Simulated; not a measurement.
The input, for the program:

```yaml
crystal:
  periodic: [false, false, false]
  atoms:
    - {symbol: B, position_ang: [-1.400596, 0.030718, 0.000000]}
    - {symbol: H, position_ang: [-1.997329, 1.064290, 0.000000]}
    - {symbol: H, position_ang: [-1.997329, -1.002853, 0.000000]}
    - {symbol: H, position_ang: [-0.207130, 0.030718, 0.000000]}
    - {symbol: O, position_ang: [1.124404, 0.030718, 0.000000]}
    - {symbol: H, position_ang: [1.376263, -0.909232, 0.000000]}
basis:
  gaussian: {orbitals: cc-pVDZ}
magnetization: {spin_polarized: false, initial_magnetization: 1}
correlation: {method: ccsd_t, electrons: all, diis_vectors: 12}
accuracy: high
scf: {lower_state_search: light}
```

```sh
$ dft run in.yaml --threads 1 --pin off --events-out ev --progress --plain --max-ram 2393MiB
```

The program prints:

```
1018 factors; integrals over basis functions are off by at most 3.5e-9 eV
mean field evaluation 1: about -2764.6228 eV, gradient 3.1e1 eV
mean field evaluation 2: about -2764.6486 eV, gradient 3.1e1 eV
mean field evaluation 4: about -2768.0524 eV, gradient 3.8e0 eV
mean field evaluation 8: about -2768.3728 eV, gradient 1.4e0 eV
mean field evaluation 16: about -2768.3993 eV, gradient 2.2e-8 eV
mean field evaluation 32: about -2767.7734 eV, gradient 4.4e0 eV
mean field evaluation 64: about -2766.4607 eV, gradient 1.5e1 eV
mean field evaluation 96: about -2759.5666 eV, gradient 3.1e1 eV
mean field evaluation 128: about -2764.2549 eV, gradient 1.2e-2 eV
mean field -2768.39934410 eV, -101.7367994071 hartree, gradient 2.1e-8 eV, S^2 0.750000; 4 other end points of the search recorded, 0 dependent functions left out
mean field evaluation 160: about -2763.4764 eV, gradient 9.6e0 eV
determinant -2768.39934410 eV, -101.7367994071 hartree, with singles and doubles -2776.89591683 eV, -102.0490426958 hartree
determinant -2767.28708606 eV, -101.6959246783 hartree, with singles and doubles -2775.38189495 eV, -101.9934034181 hartree
reference -2768.39934410 eV, -101.7367994071 hartree; 9, 8 occupied and 39, 40 virtual orbitals, 1018 factors
second order -7.35503663 eV of doubles, -0.12632210 eV of singles
cycle   1  -8.49674978 eV  change   -1.8e-4 eV  update   1.9e-3
cycle   2  -8.49747329 eV  change   -7.2e-4 eV  update   1.4e-3
cycle   3  -8.49757129 eV  change   -9.8e-5 eV  update   8.3e-4
cycle   4  -8.49789014 eV  change   -3.2e-4 eV  update   3.0e-4
cycle   5  -8.49846773 eV  change   -5.8e-4 eV  update   1.0e-4
cycle   6  -8.49863752 eV  change   -1.7e-4 eV  update   3.9e-5
cycle   7  -8.49862814 eV  change    9.4e-6 eV  update   1.6e-5
cycle   8  -8.49861288 eV  change    1.5e-5 eV  update   7.2e-6
cycle   9  -8.49861795 eV  change   -5.1e-6 eV  update   3.1e-6
cycle  10  -8.49861913 eV  change   -1.2e-6 eV  update   1.0e-6
cycle  11  -8.49861895 eV  change    1.9e-7 eV  update   5.3e-7
cycle  12  -8.49861831 eV  change    6.4e-7 eV  update   2.4e-7
cycle  13  -8.49861811 eV  change    2.0e-7 eV  update   9.6e-8
cycle  14  -8.49861813 eV  change   -1.7e-8 eV  update   4.5e-8
cycle  15  -8.49861812 eV  change    8.5e-9 eV  update   2.5e-8
cycle  16  -8.49861855 eV  change   -4.3e-7 eV  update   8.6e-8
cycle  17  -8.49861858 eV  change   -3.2e-8 eV  update   2.5e-8
cycle  18  -8.49861859 eV  change   -3.7e-9 eV  update   7.7e-9
cycle  19  -8.49861859 eV  change   -1.8e-9 eV  update   3.7e-9
cycle  20  -8.49861859 eV  change   1.1e-10 eV  update   2.0e-9
perturbative correction -0.15466384 eV, -0.0056837913 hartree
Total energy: -2777.05262653 eV, -102.0548016709 hartree
```

Ran on 1 thread of Intel Xeon Platinum 8488C, shared host: 6 s wall, 0.26 GiB peak host memory.
